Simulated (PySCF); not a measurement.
The vertical singlet excitations below were computed for one of the candidates. Computed with PySCF 2.14.0, density-fitted response routines, TDDFT CAM-B3LYP/def2-SVPD, vertical, gas phase, core orbitals frozen in the response. Geometries: GFN2-xTB, one conformer each.

| state | ν̃ (cm⁻¹) | f | main configurations (H = HOMO, L = LUMO) |
| --- | --- | --- | --- |
| S1 | 43340 | 0.238 | H→L (94%) |
| S2 | 44770 | 0.0092 | H-1→L (97%) |
| S3 | 50090 | 0.016 | H→L+3 (46%), H→L+1 (42%) |
| S4 | 52380 | 0.054 | H→L+2 (49%), H→L+1 (35%) |
| S5 | 55370 | 0.0000 | H-2→L (94%) |
| S6 | 56310 | 0.0096 | H→L+2 (38%), H→L+3 (32%), H→L+1 (15%) |
| S7 | 63020 | 0.034 | H→L+4 (71%), H→L+3 (12%) |
| S8 | 63440 | 0.043 | H-1→L+1 (64%), H-1→L+3 (15%), H→L+5 (8%) |

Question: Which structure fits? All have the formula C2H5OP.
A. `[H]/P=C\OC`
B. `P(=C)CO`
C. `O=[PH]1CC1`

Answer: A. Its S1 lies at 5.37 eV; the nearest of the others has S1 at 4.43 eV. S1 is HOMO→LUMO (94%). Löwdin shares by element: HOMO phosphorus 42%, carbon 28% or more, oxygen 20%, hydrogen 5% or more; LUMO phosphorus 42%, carbon 34% or more, oxygen 12%, hydrogen 6% or more. At the same level the other candidates give, for their lowest levels:
- `C=PCO`: 4.43 eV (f 0.007); 5.68 eV (f 0.163); 6.19 eV (f 0.023); 6.47 eV (f 0.013); 6.84 eV (f 0.054); T1 2.95 eV; HOMO -8.63, LUMO -0.43 eV
- `O=[PH]1CC1`: 6.45 eV (f 0.007); 6.93 eV (f 0.000); 7.15 eV (f 0.047); 7.26 eV (f 0.016); 7.42 eV (f 0.081); T1 6.00 eV; HOMO -8.76, LUMO 1.35 eV

Shape of the structure used: `[H]/[P:4]=[CH:3]\[O:2][CH3:1]`: C1–O2–C3–P4 0°.
Triplets come from the Tamm–Dancoff approximation.

Run times: 3 timed runs behind this (TDDFT CAM-B3LYP/def2-SVPD; inputs of 9 atoms) took 7.4 to 25 s of wall time each, on one thread of Arm Neoverse N1 or Intel Xeon 6975P-C (where recorded). Some hosts were shared, so the times are rough.
